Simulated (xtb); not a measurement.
xtb input (GFN2-xTB):

```bash
xtb mol.xyz --gfn 2 --sp --chrg 0 --uhf 0
```
mol.xyz:
```
5

C     -0.00000000     0.00000000    -0.00000000
Cl     1.03270813     1.04102812     1.00808710
Cl    -1.00558480    -1.02967179     1.04644180
Cl    -1.04891159     1.01361708    -1.01923016
Cl     1.02178826    -1.02497341    -1.03529874
```

End of the output:

```
         :::::::::::::::::::::::::::::::::::::::::::::::::::::
         ::                     SUMMARY                     ::
         :::::::::::::::::::::::::::::::::::::::::::::::::::::
         :: total energy             -20.321674461952 Eh    ::
         :: gradient norm              0.010157906882 Eh/a0 ::
         :: HOMO-LUMO gap              5.003398024228 eV    ::
         ::.................................................::
         :: SCC energy               -20.336971345557 Eh    ::
         :: -> isotropic ES            0.013307507846 Eh    ::
         :: -> anisotropic ES          0.002293258427 Eh    ::
         :: -> anisotropic XC          0.002253829802 Eh    ::
         :: -> dispersion             -0.005903522269 Eh    ::
         :: repulsion energy           0.015296883605 Eh    ::
         :: add. restraining           0.000000000000 Eh    ::
         :: total charge               0.000000000000 e     ::
         :::::::::::::::::::::::::::::::::::::::::::::::::::::

           -------------------------------------------------
          |                Property Printout                |
           -------------------------------------------------

    * Orbital Energies and Occupations

         #    Occupation            Energy/Eh            Energy/eV
      -------------------------------------------------------------
         1        2.0000           -1.1057234             -30.0883
       ...           ...                  ...                  ...
         4        2.0000           -1.0994055             -29.9163
         5        2.0000           -0.6648310             -18.0910
         6        2.0000           -0.5872489             -15.9799
         7        2.0000           -0.5872489             -15.9799
         8        2.0000           -0.5872489             -15.9799
         9        2.0000           -0.4856440             -13.2150
        10        2.0000           -0.4856440             -13.2150
        11        2.0000           -0.4697518             -12.7826
        12        2.0000           -0.4697518             -12.7826
        13        2.0000           -0.4697518             -12.7826
        14        2.0000           -0.4631901             -12.6040
        15        2.0000           -0.4631901             -12.6040
        16        2.0000           -0.4631901             -12.6040 (HOMO)
Note: The following floating-point exceptions are signalling: IEEE_UNDERFLOW_FLAG IEEE_DENORMAL
normal termination of xtb
        17                         -0.2793186              -7.6006 (LUMO)
        18                         -0.2056175              -5.5951
        19                         -0.2056175              -5.5951
        20                         -0.2056175              -5.5951
        21                         -0.0360346              -0.9806
        22                         -0.0360346              -0.9806
        23                         -0.0333418              -0.9073
        24                         -0.0333418              -0.9073
        25                         -0.0333418              -0.9073
        26                         -0.0328766              -0.8946
        27                         -0.0328766              -0.8946
       ...                                ...                  ...
        40                          0.1187940               3.2325
      -------------------------------------------------------------
                  HL-Gap            0.1838715 Eh            5.0034 eV
             Fermi-level           -0.3712544 Eh          -10.1023 eV

     #   Z          covCN         q      C6AA      α(0)
     1   6 C        3.551     0.267    17.332     6.084
     2  17 Cl       1.308    -0.067   101.261    15.395
     3  17 Cl       1.308    -0.067   101.261    15.395
     4  17 Cl       1.308    -0.067   101.261    15.395
     5  17 Cl       1.308    -0.067   101.261    15.395

 Mol. C6AA /au·bohr⁶  :       1972.042479
 Mol. C8AA /au·bohr⁸  :      79721.832695
 Mol. α(0) /au        :         67.665828

Wiberg/Mayer (AO) data.
largest (>0.10) Wiberg bond orders for each atom

 ---------------------------------------------------------------------------
     #   Z sym  total        # sym  WBO       # sym  WBO       # sym  WBO
 ---------------------------------------------------------------------------
     1   6 C    3.932 --     5 Cl   0.983     3 Cl   0.983     4 Cl   0.983
                             2 Cl   0.983
     2  17 Cl   1.117 --     1 C    0.983
     3  17 Cl   1.117 --     1 C    0.983
     4  17 Cl   1.117 --     1 C    0.983
     5  17 Cl   1.117 --     1 C    0.983
 ---------------------------------------------------------------------------

Topologies differ in total number of bonds
Writing topology from bond orders to xtbtopo.mol

molecular dipole:
                 x           y           z       tot (Debye)
 q only:        0.000      -0.000      -0.000
   full:       -0.000       0.000       0.000       0.000
molecular quadrupole (traceless):
                xx          xy          yy          xz          yz          zz
 q only:       -0.000      -0.000       0.000      -0.000       0.000      -0.000
  q+dip:        0.000       0.000      -0.000       0.000      -0.000       0.000
   full:        0.000       0.000      -0.000       0.000      -0.000       0.000

           -------------------------------------------------
          | TOTAL ENERGY              -20.321674461952 Eh   |
          | GRADIENT NORM               0.010157906882 Eh/α |
          | HOMO-LUMO GAP               5.003398024228 eV   |
           -------------------------------------------------

------------------------------------------------------------------------
------------------------------------------------------------------------
 total:
 SCF:
```
